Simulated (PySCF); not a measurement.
CHCl₃, SMILES ClC(Cl)Cl. Heavy atoms are numbered as in [Cl:1][CH:2]([Cl:3])[Cl:4]. Hydrogens are named by the atom that carries them.

Coordinates come from a TPSSh-D3(BJ)/def2-SVP optimisation.

These are PySCF with PBE/def2-TZVPD values and carry that method's errors.

Atomic charges (e), one atom of each kind:

| atom | meta-Löwdin | IAO |
|---|---|---|
| Cl1 | -0.04 | -0.02 |
| C2 (CH) | -0.06 | -0.13 |
| H on C2 | 0.17 | 0.20 |
